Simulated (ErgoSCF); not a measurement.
**BH3 (SMILES [H]B([H])[H]): levels of theory compared**

Wanted: a comparison of 6 runs (HF/6-31+G*, HF/6-311+G**, SVWN5/3-21G, B3LYP/6-31G*, PBE0/def2-SVP, PBE0/6-311+G**) of BH3. 

The calculation is run with ErgoSCF 3.8.

4 further runs of the same task are left out: 1 that didn't finish, 3 set aside as unsound or not needed.

### 1 The system as given

BH3: 4 atoms, total charge 0, spin state singlet. As SMILES, `[H]B([H])[H]`. The shape is that of a GFN2-xTB optimisation.

Bond lengths: B1–H2 1.164 Å, B1–H3 1.165 Å, B1–H4 1.165 Å. Angles: H2–B1–H3 120.0°, H2–B1–H4 120.0°, H3–B1–H4 120.0°.

### 2 The energy at HF/6-31+G(d) (spherical functions) (run 1)

Input file input.xyz:

```xyz
4

B      0.000060     0.000030    -0.001400
H      1.163870    -0.030320     0.015280
H     -0.555340     1.023410    -0.018650
H     -0.608600    -0.993120     0.004770
```

Input file ergo.in:

```
set_nthreads(1)
molecule "input.xyz"
scf.output_mulliken_pop = 1
basis = "6-31+G*"
scf.max_number_of_iterations = 120
scf.use_diagonalization = 1
charge = 0
tmpdir = "."
run "HF"
```

The basis set 6-31+G* is read from a file made from the Basis Set Exchange's data (not shown).

Command:

```
$ ergo ergo.in
```

The log of the run:

```text
[...]
INSC SCF_general constructor, number of basis functions: 24
[...]
INSC Energy   1 =         -8.25915248828
[...]
INDE E_LUMO =          0.03791810183
[...]
INSC Energy   9 =        -26.38915885583  ( diff     -0.000000000000220 )
[...]
RESC CONVERGED after   9 iterations.
RESC FINAL ENERGY:        -26.38915885583
[...]
INSC SCF: dipole_moment_x [atomic units] =       0.00020032
INSC SCF: dipole_moment_y [atomic units] =       0.00012282
INSC SCF: dipole_moment_z [atomic units] =      -0.00209957
[...]
```

Run time: 0.76 s. Hardware: 1 thread of Arm Neoverse V1, shared host; peak memory 0.26 GiB.

### 3 A single-point energy at HF/6-311+G(d,p) (run 2)

Input file ergo.in:

```
set_nthreads(1)
molecule_inline Angstrom
B      0.000060     0.000030    -0.001400
H      1.163870    -0.030320     0.015280
H     -0.555340     1.023410    -0.018650
H     -0.608600    -0.993120     0.004770
EOF
scf.use_diagonalization = 1
tmpdir = "."
basis = "6-311+G**"
charge = 0
scf.max_number_of_iterations = 120
scf.output_mulliken_pop = 1
run "HF"
```

The basis set 6-311+G** is read from a file made from the Basis Set Exchange's data (not shown).

Command:

```
$ ergo ergo.in
```

The log of the run:

```text
[...]
INSC SCF_general constructor, number of basis functions: 40
[...]
INSC Energy   1 =         -6.37713801876
[...]
INDE E_LUMO =          0.03803742912
[...]
INSC Energy  10 =        -26.39617528552  ( diff     -0.000000000000171 )
[...]
RESC CONVERGED after  10 iterations.
RESC FINAL ENERGY:        -26.39617528552
[...]
INSC SCF: dipole_moment_x [atomic units] =       0.00019540
INSC SCF: dipole_moment_y [atomic units] =       0.00012126
INSC SCF: dipole_moment_z [atomic units] =      -0.00193626
[...]
```

It took 1.5 s on 1 thread of Arm Neoverse V1, shared host; peak memory 0.26 GiB.

Run 3 isn't shown in full; the table further down has it.

### 4 The energy at B3LYP/6-31G(d) (spherical functions) (run 4)

Input file job.ego:

```
set_nthreads(1)
charge = 0
scf.use_diagonalization = 1
scf.output_mulliken_pop = 1
XC.angint = 41
scf.max_number_of_iterations = 120
basis = "6-31G*"
tmpdir = "."
XC.radint = 1e-11
XC.sparse_mode = 0
molecule_inline
B    0.00011338   0.00005669  -0.00264562
H    2.19939554  -0.05729650   0.02887502
H   -1.04944051   1.93396461  -0.03524339
H   -1.15008732  -1.87672481   0.00901399
EOF
run "B3LYP-G"
```

The basis set 6-31G* is read from a file made from the Basis Set Exchange's data (not shown).

Command:

```
$ ergo job.ego
```

The log of the run:

```text
[...]
INDF Weighted mixed functional:
[...]
INSC Energy   1 =        -10.29951758226
[...]
INDE E_LUMO =         -0.06431977243
[...]
INSC Energy   9 =        -26.61116391023  ( diff     -0.000000000000739 )
[...]
RESC CONVERGED after   9 iterations.
RESC FINAL ENERGY:        -26.61116391023
[...]
INSC SCF: dipole_moment_x [atomic units] =       0.00017142
INSC SCF: dipole_moment_y [atomic units] =       0.00010463
INSC SCF: dipole_moment_z [atomic units] =      -0.00174227
[...]
```

Run time: 1.2 s. Hardware: 1 thread of Arm Neoverse V1, shared host; peak memory 0.26 GiB.

Run 5 isn't shown in full; the table further down has it.

### 5 The energy at PBE0/6-311+G(d,p) (run 6)

Input file ergo.in:

```
set_nthreads("env")
scf.max_number_of_iterations = 120
spin_polarization = 0
tmpdir = "."
XC.angint = 41
XC.sparse_mode = 0
XC.radint = 1e-11
scf.output_mulliken_pop = 1
basis = "6-311+G**"
scf.use_diagonalization = 1
molecule_inline Angstrom
B  0.000060 0.000030 -0.001400
H  1.163870 -0.030320 0.015280
H  -0.555340 1.023410 -0.018650
H  -0.608600 -0.993120 0.004770
EOF
run "PBE0"
```

The basis set 6-311+G** is read from a file made from the Basis Set Exchange's data (not shown).

Command:

```
$ ergo ergo.in
```

The log of the run:

```text
[...]
INDF Weighted mixed functional:
[...]
INSC Energy   1 =         -7.79276308496
[...]
INDE E_LUMO =         -0.07133741465
[...]
INSC Energy   9 =        -26.56211411731  ( diff     -0.000000000001016 )
[...]
RESC CONVERGED after   9 iterations.
RESC FINAL ENERGY:        -26.56211411731
[...]
INSC SCF: dipole_moment_x [atomic units] =       0.00016972
INSC SCF: dipole_moment_y [atomic units] =       0.00010399
INSC SCF: dipole_moment_z [atomic units] =      -0.00166647
[...]
```

It took 2.1 s on 1 thread of Arm Neoverse V1, shared host; peak memory 0.26 GiB.

### 6 Overview of the runs

| run | level | integration grid | radint | energy (Eh) | dipole moment (D) | wall time |
| --- | --- | --- | --- | --- | --- | --- |
| 1 | HF/6-31+G* (spherical functions) | – | – | -26.389159 | 0.01 | 0.76 s |
| 2 | HF/6-311+G** | – | – | -26.396175 | 0.00 | 1.5 s |
| 3 | SVWN5/3-21G | Turbo | 1e-11 | -26.111573 | 0.00 | 0.72 s |
| 4 | B3LYP/6-31G* (spherical functions) | Turbo | 1e-11 | -26.611164 | 0.00 | 1.2 s |
| 5 | PBE0/def2-SVP | Turbo | 1e-11 | -26.532723 | 0.00 | 1.7 s |
| 6 | PBE0/6-311+G** | Turbo | 1e-11 | -26.562114 | 0.00 | 2.1 s |

### 7 Results

| quantity | value |
| --- | --- |
| run 6: total energy | -26.56211 Eh |
| run 6: dipole moment | 0.00 D |

**Reading.** Totals of different functionals can't be ranked against each other. All runs together took 7.9 s, the longest 2.1 s.
